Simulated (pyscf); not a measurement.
**Addition across a multiple bond or ene-type step: H₂Si=PH (SMILES [SiH2]=P) + SiH₄ (SMILES [SiH4]) -> H₃Si–SiH₂–PH₂ (SMILES [SiH3][SiH2]P)**

Gas phase, singlet surface, charge 0. Bonds broken: Si6–H7. Bonds formed: P1–H7, Si2–Si6. Single points on ωB97X-D3(BJ)/def2-SVP structures (PySCF, gas phase). MP2 and CC: frozen core, UHF for open shells. ΔMP2 is the change of the MP2 total energy from the triple- to the quadruple-zeta basis.

Transition state (Å):

```xyz
10

P     -1.9091     0.6105    -0.4115
Si     0.0457    -0.1082    -0.9128
H     -1.4197     1.9062    -0.0772
H      0.1216    -1.3461    -1.7282
H      1.1382     0.8650    -1.1687
Si    -0.2824    -0.5831     1.6936
H     -1.7240     0.1304     1.4083
H      0.4011    -1.1753     2.9047
H      0.3658     0.7595     1.6030
H     -0.8390    -1.7946     1.0211
```

One imaginary mode, 1079i cm⁻¹; descent along it reached the two sides named.

| bond | change | reactant side (Å) | saddle | product side |
|---|---|---|---|---|
| Si6–H7 | breaks | 1.488 | 1.634 | 3.6 |
| P1–H7 | forms | 3.6 | 1.891 | 1.425 |
| Si2–Si6 | forms | 3.6 | 2.7 | 2.332 |

Electronic energies relative to the separated reactants (kcal/mol):

```
level                             barrier  reaction energy  reverse barrier
--------------------------------  -------  ---------------  ---------------
ωB97X-D3(BJ)/def2-TZVP               33.8            -41.7             75.5
PBE/def2-TZVP                        26.2            -34.4             60.5
r²SCAN/def2-TZVP                     29.1            -35.9             65.0
B3LYP-D3(BJ)/def2-TZVP               34.6            -34.5             69.1
PBE0-D3(BJ)/def2-TZVP                28.1            -39.2             67.3
M06-2X/def2-TZVP                     35.7            -34.5             70.2
ωB97M-D3(BJ)/def2-TZVP               36.4            -34.8             71.1
HF/def2-TZVP                         63.0            -32.9             95.9
MP2/def2-QZVPP                       35.1            -34.2             69.3
CCSD/def2-TZVPP                      42.5            -33.9             76.5
CCSD(T)/def2-TZVPP                   38.3            -33.3             71.5
CCSD(T)/def2-TZVPP + ΔMP2(QZVPP)     37.5            -33.8             71.2
```

With CCSD(T)/def2-TZVPP + ΔMP2(QZVPP) energies and thermal terms (ideal gas, 1 atm, RRHO with modes under 100 cm⁻¹ raised to 100, one conformer, R ln 2 for chiral ones without a mode under 150 cm⁻¹), in kcal/mol:

| T (K) | ΔH‡ | ΔG‡ | ΔH | ΔG |
|---|---|---|---|---|
| 298 | 37.0 | 46.9 | -31.9 | -23.1 |
| 600 | 37.5 | 56.8 | -31.0 | -14.4 |
| 900 | 38.3 | 66.2 | -29.9 | -6.4 |
| 1200 | 39.0 | 75.4 | -28.8 | +1.3 |

The same reactants have a lower exit, to H₃Si–PH–SiH₃ (barrier +13.2 kcal/mol at ωB97M-D3(BJ)/def2-TZVP, against +36.4 kcal/mol here). H₃Si–SiH₂–PH₂ lies 5.7 kcal/mol over its isomer H₃Si–PH–SiH₃ (electronic energy, ωB97M-D3(BJ)/def2-TZVP). This is the saddle that the search found; another between the same sides may lie lower. The CCSD(T) − MP2 part came from the unnamed code, without density fitting, on the same reference.
